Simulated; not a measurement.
Breaking the C1–H2 bond in CH4 (SMILES C) (multiplicity 1 held, fragments rigid). Energies count from the point at 1.089 Å.
Geometry at that point (charge 0, multiplicity 1):
```xyz
5

C      0.000     0.000     0.000
H     -0.710    -0.273    -0.779
H      0.126     1.082     0.013
H     -0.376    -0.333     0.967
H      0.959    -0.475    -0.200
```

Restricted levels (R-, RO-) in cc, def2 and unpolarised 6-31G sets keep to the state of the molecule at rest. U- levels take the lowest unrestricted solution at each point, which mixes spins at long bonds. Active spaces are followed from a long bond inwards. Levels need not reach the same state.

Correlated levels freeze the cores.

Codes used: the program. Each number belongs to the level named beside it.

Energies in kcal/mol.

```
R (Å)  U-HF/cc-pVDZ  R-SCS-MP2/cc-pVDZ  R-CCSD(T)/cc-pVDZ  FIC-MRCISD+Q on CASSCF(2,2)/cc-pVDZ
-----  ------------  -----------------  -----------------  -----------------------------------
0.871          31.7               33.8               34.1                                 34.0
0.980           6.4                7.4                7.6                                  7.5
1.089           0.0                0.0                0.0                                  0.0
1.198           4.0                3.1                2.8                                  2.9
1.307          13.5               11.7               11.1                                 11.1
1.470          32.2               29.2               27.8                                 27.8
1.634          52.4               48.1               45.4                                 45.4
1.906          75.7               77.3               71.1                                 70.9
2.178          84.9              101.1               89.5                                 89.3
2.505          89.0              122.2              102.0                                102.6
2.941          90.7              138.7              106.5                                110.3
3.485          91.2              143.6              103.5                                113.0
```

Doubts at one or more of the structures used: a spin-contaminated determinant (U-HF/cc-pVDZ); a restricted determinant that unrestricted orbitals would lower (R-SCS-MP2/cc-pVDZ, R-CCSD(T)/cc-pVDZ); other coupled-cluster roots lie near (R-CCSD(T)/cc-pVDZ); T1 above 0.05 (R-CCSD(T)/cc-pVDZ).
